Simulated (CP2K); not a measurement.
**C2H4O2 (methyl formate): levels of theory compared**

Wanted: a comparison of 3 runs (Pade/SZV-MOLOPT-SR-GTH, PBE/TZV2P-MOLOPT-PBE-GTH, PBE0/TZV2P-MOLOPT-PBE0-GTH) of C2H4O2 (methyl formate). 

Program for the calculation: CP2K 2026.2.

### 1 The molecule

C2H4O2: 8 atoms, total charge 0, spin state singlet. As SMILES, `COC=O`. The shape is that of a PBE0-D4/def2-TZVP optimisation. This is one conformer, not always the lowest.

Bond lengths: C1–O2 1.427 Å, O2–C3 1.330 Å, C3–O4 1.196 Å, C1–H5 1.091 Å, C1–H6 1.087 Å, C1–H7 1.091 Å, C3–H8 1.100 Å. Angles: C1–O2–C3 115.2°, O2–C3–O4 125.8°, O2–C1–H5 110.5°, O2–C1–H6 105.9°, O2–C1–H7 110.5°, O2–C3–H8 109.2°, O4–C3–H8 125.0°, H5–C1–H6 110.6°, H5–C1–H7 108.9°, H6–C1–H7 110.6°.

### 2 A single-point energy at Pade/SZV-MOLOPT-SR-GTH (core potential) (run 1)

Input file calc.inp:

```
&GLOBAL
   PROJECT_NAME calc
   RUN_TYPE ENERGY
   PRINT_LEVEL MEDIUM
&END GLOBAL

&FORCE_EVAL
   METHOD QUICKSTEP
   &DFT
      BASIS_SET_FILE_NAME BASIS_MOLOPT
      POTENTIAL_FILE_NAME GTH_POTENTIALS
      &QS
         METHOD GPW
         EPS_DEFAULT 1.0E-10
      &END QS
      &MGRID
         CUTOFF 400
         REL_CUTOFF 50
         NGRIDS 4
      &END MGRID
      &POISSON
         PERIODIC NONE
         POISSON_SOLVER WAVELET
      &END POISSON
      &SCF
         SCF_GUESS ATOMIC
         EPS_SCF 1.0E-06
         MAX_SCF 50
         &OT
            MINIMIZER DIIS
            PRECONDITIONER FULL_ALL
         &END OT
         &OUTER_SCF
            EPS_SCF 1.0E-06
            MAX_SCF 5
         &END OUTER_SCF
      &END SCF
      &XC
         &XC_FUNCTIONAL PADE
         &END XC_FUNCTIONAL
      &END XC
      &PRINT
         &MOMENTS
            PERIODIC F
            REFERENCE COM
            MAX_MOMENT 1
         &END MOMENTS
         &MO_CUBES
            NLUMO 5
            NHOMO -1
            WRITE_CUBE F
         &END MO_CUBES
         &HIRSHFELD OFF
         &END HIRSHFELD
      &END PRINT
   &END DFT
   &SUBSYS
      &CELL
         ABC 14 14 14
         PERIODIC NONE
      &END CELL
      &COORD
         C      7.043800     8.094350     6.866850
         O      7.097000     6.988650     7.768150
         C      7.047800     5.788550     7.197250
         O      6.965100     5.575650     6.023350
         H      6.114800     8.076450     6.295650
         H      7.093800     8.985750     7.487150
         H      7.885200     8.062050     6.173650
         H      7.095300     5.014250     7.976650
      &END COORD
      &KIND C
         BASIS_SET SZV-MOLOPT-SR-GTH-q4
         POTENTIAL GTH-PADE-q4
      &END KIND
      &KIND O
         BASIS_SET SZV-MOLOPT-SR-GTH-q6
         POTENTIAL GTH-PADE-q6
      &END KIND
      &KIND H
         BASIS_SET SZV-MOLOPT-SR-GTH-q1
         POTENTIAL GTH-PADE-q1
      &END KIND
   &END SUBSYS
&END FORCE_EVAL
```

Started as:

```console
$ OMP_NUM_THREADS=1 cp2k.psmp -i calc.inp > calc.out 2>&1
```

What it wrote:

```text
CP2K| version string:                                       CP2K version 2026.2
[...]
 GLOBAL| Method name                                                        CP2K
[...]
 GLOBAL| Run type                                                         ENERGY
[...]
 DFT| Spin restricted Kohn-Sham (RKS) calculation                            RKS
 DFT| Multiplicity                                                             1
[...]
 DFT| Charge                                                                   0
[...]
 FUNCTIONAL| PADE:
 QS| Method:                                                                 GPW
[...]
 QS| Density cutoff [a.u.]:                                                200.0
[...]
 QS| Relative density cutoff [a.u.]:                                        25.0
[...]
                             - Atoms:                                          8
[...]
                             - Spherical basis functions:                     20
[...]
 Number of electrons:                                                         24
[...]
     1 OT DIIS     0.15E+00    3.1     0.47743047       -43.1362121223 -4.31E+01
[...]
    12 OT DIIS     0.15E+00    2.7     0.00000082       -45.5200728703 -8.43E-11
  *** SCF run converged in    12 steps ***
[...]
  Overlap energy of the core charge distribution:               0.00000362833712
  Self energy of the core charge distribution:               -113.54377808654186
  Core Hamiltonian energy:                                     33.93524484564703
  Hartree energy:                                              45.76820484433574
  Exchange-correlation energy:                                -11.67974810207137
  Total energy:                                               -45.52007287029335
[...]
                     Mulliken Population Analysis
 #  Atom  Element  Kind  Atomic population                           Net charge
       1     C        1          4.163796                             -0.163796
       2     O        2          6.392566                             -0.392566
       3     C        1          3.655426                              0.344574
       4     O        2          6.438142                             -0.438142
       5     H        3          0.838069                              0.161931
       6     H        3          0.835373                              0.164627
       7     H        3          0.838065                              0.161935
       8     H        3          0.838564                              0.161436
 # Total charge                             24.000000                 -0.000000
[...]
  Dipole moment [Debye]
    X=  0.8363697E-01 Y=  0.1828631E+01 Z=  0.9975255E+00  Total=      2.0846930
[...]
 HOMO - LUMO gap [eV] :    5.319750
 ENERGY| Total FORCE_EVAL ( QS ) energy [hartree]            -45.520072870293347
[...]
```

It took 2.6 min on 1 thread of Arm Neoverse V2, shared host; peak memory 1.7 GiB.

### 3 A single-point energy at PBE/TZV2P-MOLOPT-PBE-GTH (core potential) (run 2)

Input file molecule.xyz:

```xyz
8

C      0.012500     1.014000    -0.113700
O      0.065700    -0.091700     0.787600
C      0.016500    -1.291800     0.216700
O     -0.066200    -1.504700    -0.957200
H     -0.916500     0.996100    -0.684900
H      0.062500     1.905400     0.506600
H      0.853900     0.981700    -0.806900
H      0.064000    -2.066100     0.996100
```

Input file mol.inp:

```
&GLOBAL
  PROJECT_NAME mol
  RUN_TYPE ENERGY
  PRINT_LEVEL MEDIUM
&END

&FORCE_EVAL
  METHOD QS
  &DFT
    BASIS_SET_FILE_NAME BASIS_MOLOPT_UZH
    POTENTIAL_FILE_NAME POTENTIAL_UZH
    CHARGE 0
    MULTIPLICITY 1
    &QS
      METHOD GPW
      EPS_DEFAULT 1.0E-10
    &END
    ! real-space grids
    &MGRID
      CUTOFF 400
      REL_CUTOFF 50
      NGRIDS 4
    &END
    ! isolated system
    &POISSON
      PERIODIC NONE
      POISSON_SOLVER WAVELET
    &END
    &SCF
      SCF_GUESS ATOMIC
      EPS_SCF 1.0E-06
      MAX_SCF 150
      ADDED_MOS 5
      &DIAGONALIZATION
        ALGORITHM STANDARD
      &END
      &MIXING
        METHOD DIRECT_P_MIXING
        ALPHA 0.4
      &END
    &END
    &XC
      &XC_FUNCTIONAL PBE
      &END
    &END
    ! extra output
    &PRINT
      &MOMENTS
        PERIODIC F
        REFERENCE COM
        MAX_MOMENT 1
      &END
      &MO ON
        ENERGIES T
        OCCUPATION_NUMBERS T
        NDIGITS 6
        &EACH
          QS_SCF 0
        &END
        ADD_LAST NUMERIC
      &END
      &HIRSHFELD OFF
      &END
    &END
  &END
  ! structure
  &SUBSYS
    ! vacuum box
    &CELL
      ABC [angstrom] 14 14 14
      PERIODIC NONE
    &END
    &TOPOLOGY
      COORD_FILE_NAME molecule.xyz
      COORD_FILE_FORMAT XYZ
      &CENTER_COORDINATES
      &END
    &END
    &KIND C
      BASIS_SET TZV2P-MOLOPT-PBE-GTH-q4
      POTENTIAL GTH-PBE-q4
    &END
    &KIND O
      BASIS_SET TZV2P-MOLOPT-PBE-GTH-q6
      POTENTIAL GTH-PBE-q6
    &END
    &KIND H
      BASIS_SET TZV2P-MOLOPT-PBE-GTH-q1
      POTENTIAL GTH-PBE-q1
    &END
  &END
&END
```

Started as:

```console
$ OMP_NUM_THREADS=1 cp2k.psmp -i mol.inp > mol.out 2>&1
```

What it wrote:

```text
CP2K| version string:                                       CP2K version 2026.2
[...]
 GLOBAL| Method name                                                        CP2K
[...]
 GLOBAL| Run type                                                         ENERGY
[...]
 DFT| Spin restricted Kohn-Sham (RKS) calculation                            RKS
 DFT| Multiplicity                                                             1
[...]
 DFT| Charge                                                                   0
[...]
 FUNCTIONAL| PBE:
 QS| Method:                                                                 GPW
[...]
 QS| Density cutoff [a.u.]:                                                200.0
[...]
 QS| Relative density cutoff [a.u.]:                                        25.0
[...]
                             - Atoms:                                          8
[...]
                             - Spherical basis functions:                    172
[...]
 Number of electrons:                                                         24
[...]
     1 P_Mix/Diag. 0.40E+00    6.0     0.74127858       -45.5125824985 -4.55E+01
[...]
    16 DIIS/Diag.  0.54E-06    4.1     0.00000036       -45.7971457971 -1.46E-12
  *** SCF run converged in    16 steps ***
[...]
  Overlap energy of the core charge distribution:               0.00000190662937
  Self energy of the core charge distribution:               -115.37198091894670
  Core Hamiltonian energy:                                     34.17351418965733
  Hartree energy:                                              47.33158856911593
  Exchange-correlation energy:                                -11.93026954355698
  Total energy:                                               -45.79714579710103
[...]
                     Mulliken Population Analysis
 #  Atom  Element  Kind  Atomic population                           Net charge
       1     C        1          3.696814                              0.303186
       2     O        2          6.370652                             -0.370652
       3     C        1          3.291297                              0.708703
       4     O        2          6.607472                             -0.607472
       5     H        3          1.005723                             -0.005723
       6     H        3          0.989163                              0.010837
       7     H        3          1.005714                             -0.005714
       8     H        3          1.033165                             -0.033165
 # Total charge                             24.000000                  0.000000
[...]
  Dipole moment [Debye]
    X=  0.9351821E-01 Y=  0.1480327E+01 Z=  0.1180924E+01  Total=      1.8959688
 ENERGY| Total FORCE_EVAL ( QS ) energy [hartree]            -45.797145797101031
[...]
```

It took 74 s on 1 thread of Arm Neoverse V2, shared host; peak memory 1.9 GiB.

### 4 A single-point energy at PBE0/TZV2P-MOLOPT-PBE0-GTH (core potential) (run 3)

Input file run.inp:

```
&GLOBAL
  PROJECT run
  RUN_TYPE ENERGY
  PRINT_LEVEL MEDIUM
&END GLOBAL

&FORCE_EVAL
  METHOD QS
  &DFT
    BASIS_SET_FILE_NAME BASIS_MOLOPT_UZH
    BASIS_SET_FILE_NAME BASIS_ADMM_UZH
    POTENTIAL_FILE_NAME POTENTIAL_UZH
    &QS
      METHOD GPW
      EPS_DEFAULT 1.0E-10
    &END QS
    # real-space grids
    &MGRID
      CUTOFF 400
      REL_CUTOFF 50
      NGRIDS 4
    &END MGRID
    &POISSON
      PERIODIC NONE
      POISSON_SOLVER WAVELET
    &END POISSON
    &SCF
      SCF_GUESS ATOMIC
      EPS_SCF 1.0E-06
      MAX_SCF 150
      ADDED_MOS 10
      &DIAGONALIZATION
        ALGORITHM STANDARD
      &END DIAGONALIZATION
      &MIXING
        METHOD DIRECT_P_MIXING
        ALPHA 0.4
      &END MIXING
    &END SCF
    # exchange and correlation
    &XC
      &XC_FUNCTIONAL
        &PBE
          SCALE_X 0.75
          SCALE_C 1.0
        &END PBE
      &END XC_FUNCTIONAL
      # exact exchange
      &HF
        FRACTION 0.25
        &SCREENING
          EPS_SCHWARZ 1.0E-09
        &END SCREENING
        &MEMORY
          MAX_MEMORY 1050
        &END MEMORY
      &END HF
    &END XC
    &AUXILIARY_DENSITY_MATRIX_METHOD
      ADMM_TYPE ADMMS
      EXCH_CORRECTION_FUNC PBEX
    &END AUXILIARY_DENSITY_MATRIX_METHOD
    # extra output
    &PRINT
      &MOMENTS
        PERIODIC F
        REFERENCE COM
        MAX_MOMENT 1
      &END MOMENTS
      &MO ON
        ENERGIES T
        OCCUPATION_NUMBERS T
        NDIGITS 6
        &EACH
          QS_SCF 0
        &END EACH
        ADD_LAST NUMERIC
      &END MO
      &HIRSHFELD OFF
      &END HIRSHFELD
    &END PRINT
  &END DFT
  # structure
  &SUBSYS
    &CELL
      ABC 14 14 14
      PERIODIC NONE
    &END CELL
    &COORD
      UNIT bohr
      C      0.0236216     1.9161823    -0.2148619
      O      0.1241550    -0.1732879     1.4883483
      C      0.0311805    -2.4411482     0.4095037
      O     -0.1250999    -2.8434709    -1.8088458
      H     -1.7319340     1.8823562    -1.2942734
      H      0.1181079     3.6006842     0.9573353
      H      1.6136371     1.8551441    -1.5248200
      H      0.1209425    -3.9043631     1.8823562
    &END COORD
    &TOPOLOGY
      &CENTER_COORDINATES
      &END CENTER_COORDINATES
    &END TOPOLOGY
    &KIND C
      BASIS_SET ORB TZV2P-MOLOPT-PBE0-GTH-q4
      BASIS_SET AUX_FIT admm-tzp-q4
      POTENTIAL GTH-PBE0-q4
    &END KIND
    &KIND O
      BASIS_SET ORB TZV2P-MOLOPT-PBE0-GTH-q6
      BASIS_SET AUX_FIT admm-tzp-q6
      POTENTIAL GTH-PBE0-q6
    &END KIND
    &KIND H
      BASIS_SET ORB TZV2P-MOLOPT-PBE0-GTH-q1
      BASIS_SET AUX_FIT admm-tzp-q1
      POTENTIAL GTH-PBE0-q1
    &END KIND
  &END SUBSYS
&END FORCE_EVAL
```

Started as:

```console
$ OMP_NUM_THREADS=1 cp2k.psmp -i run.inp -o run.out
```

What it wrote:

```text
CP2K| version string:                                       CP2K version 2026.2
[...]
 GLOBAL| Method name                                                        CP2K
[...]
 GLOBAL| Run type                                                         ENERGY
[...]
 DFT| Spin restricted Kohn-Sham (RKS) calculation                            RKS
 DFT| Multiplicity                                                             1
[...]
 DFT| Charge                                                                   0
[...]
 FUNCTIONAL| PBE:
 QS| Method:                                                                 GPW
[...]
 QS| Density cutoff [a.u.]:                                                200.0
[...]
 QS| Relative density cutoff [a.u.]:                                        25.0
[...]
                             - Atoms:                                          8
[...]
                             - Spherical basis functions:                    172
[...]
 Number of electrons:                                                         24
[...]
     1 P_Mix/Diag. 0.40E+00    9.2     2.30338336       -42.8422579968 -4.28E+01
[...]
    16 DIIS/Diag.  0.28E-06    7.4     0.00000024       -45.7727341639 -3.53E-12
  *** SCF run converged in    16 steps ***
[...]
  Overlap energy of the core charge distribution:               0.00000217026820
  Self energy of the core charge distribution:               -114.49284539073798
  Core Hamiltonian energy:                                     33.93014705879191
  Hartree energy:                                              46.67855578920240
  Exchange-correlation energy:                                 -9.15099093613636
  Hartree-Fock Exchange energy:                                -2.73760285533293
  Total energy:                                               -45.77273416394477
[...]
                     Mulliken Population Analysis
 #  Atom  Element  Kind  Atomic population                           Net charge
       1     C        1          4.015247                             -0.015247
       2     O        2          6.172986                             -0.172986
       3     C        1          3.834460                              0.165540
       4     O        2          6.260405                             -0.260405
       5     H        3          0.926798                              0.073202
       6     H        3          0.924838                              0.075162
       7     H        3          0.926797                              0.073203
       8     H        3          0.938470                              0.061530
 # Total charge                             24.000000                  0.000000
[...]
  Dipole moment [Debye]
    X=  0.9786389E-01 Y=  0.1468783E+01 Z=  0.1245886E+01  Total=      1.9285053
 ENERGY| Total FORCE_EVAL ( QS ) energy [hartree]            -45.772734163944769
[...]
```

It took 2.1 min on 1 thread of Arm Neoverse V2, shared host; peak memory 2.3 GiB.

### 5 The series

```
run                                        level  core potential  iteration cap  energy (Eh)  dipole moment (D)  HOMO energy (eV)  LUMO energy (eV)  wall time
  1      Pade/SZV-MOLOPT-SR-GTH (core potential)        GTH-PADE             50   -45.520073               2.08             -6.41             -1.09    2.6 min
  2    PBE/TZV2P-MOLOPT-PBE-GTH (core potential)         GTH-PBE            150   -45.797146               1.90             -6.66             -1.13       74 s
  3  PBE0/TZV2P-MOLOPT-PBE0-GTH (core potential)        GTH-PBE0            150   -45.772734               1.93             -8.29              0.02    2.1 min
```

### 6 What came out

```
            quantity         value
 run 3: total energy  -45.77273 Eh
run 3: dipole moment        1.93 D
  run 3: HOMO energy      -8.29 eV
  run 3: LUMO energy       0.02 eV
run 3: HOMO–LUMO gap       8.31 eV
```

What this shows: The dipole moment (its size) runs from 1.90 D (PBE/TZV2P-MOLOPT-PBE-GTH) to 2.08 D (Pade/SZV-MOLOPT-SR-GTH). The two ends differ in method and basis. The HOMO–LUMO gap runs from 5.32 eV (Pade/SZV-MOLOPT-SR-GTH) to 8.31 eV (PBE0/TZV2P-MOLOPT-PBE0-GTH). Totals of different functionals can't be ranked against each other. In run 1 the basis is minimal, so the values are rough. All runs together took 5.9 min, the longest 2.6 min.
